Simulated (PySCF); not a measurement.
**The first ionisation energy along group 16**

All values are computed (PySCF 2.14, energy differences of UHF-based or UKS calculations, no spin-orbit coupling). Values in eV. The last column holds reference values (NIST; (s) semi-empirical, (t) theoretical, else measured). Unmarked ones compare directly (S terms, centres of terms, or small fine structure); those marked * lie between the lowest fine-structure levels and include a spin-orbit shift.

```csv
element,configurations,SCS-MP2 (valence and next inner shell),CCSD (valence and next inner shell),CCSD(T) (valence and next inner shell),CCSD (valence),r2SCAN,ROHF,reference
"O (x2c-TZVPPall, spin-free X2C)",[He] 2s2 2p4 → [He] 2s2 2p3,13.346,13.293,13.329,13.285,13.674,11.957,13.608
"S (x2c-TZVPPall, spin-free X2C)",[Ne] 3s2 3p4 → [Ne] 3s2 3p3,10.024,10.059,10.092,n/a,10.365,9.083,10.336
"Se (x2c-TZVPPall, spin-free X2C)",[Ar] 3d10 4s2 4p4 → [Ar] 3d10 4s2 4p3,9.313,9.354,9.387,9.329,9.686,8.440,9.635
"Te (x2c-TZVPPall, spin-free X2C)",[Kr] 4d10 5s2 5p4 → [Kr] 4d10 5s2 5p3,8.426,8.496,8.531,8.455,8.789,7.673,8.749
"Po (x2c-TZVPPall, spin-free X2C)",[Xe] 4f14 5d10 6s2 6p4 → [Xe] 4f14 5d10 6s2 6p3,8.003,8.056,8.100,8.012,8.288,7.258,8.418 *
```

| method | elements | mean error (eV) | mean absolute error (eV) | largest error (eV) |
| --- | --- | --- | --- | --- |
| SCS-MP2 (valence and next inner shell) | 4 | -0.305 | 0.305 | -0.323 |
| CCSD (valence and next inner shell) | 4 | -0.282 | 0.282 | -0.315 |
| CCSD(T) (valence and next inner shell) | 4 | -0.247 | 0.247 | -0.280 |
| CCSD (valence) | 3 | -0.308 | 0.308 | -0.323 |
| r2SCAN | 4 | 0.046 | 0.046 | 0.065 |
| ROHF | 4 | -1.294 | 1.294 | -1.651 |

For Po a determinant mixes LS terms or the coupling is close to jj, so these rows are model values.

Errors include the incompleteness of the basis and the frozen core.

"Valence" correlates the outer s and p shells and, in groups 3 to 12 and the f block, the outer d or f shell, open or full, or the next shell where the ion has no valence electron left; the wider scheme adds the next inner shell.
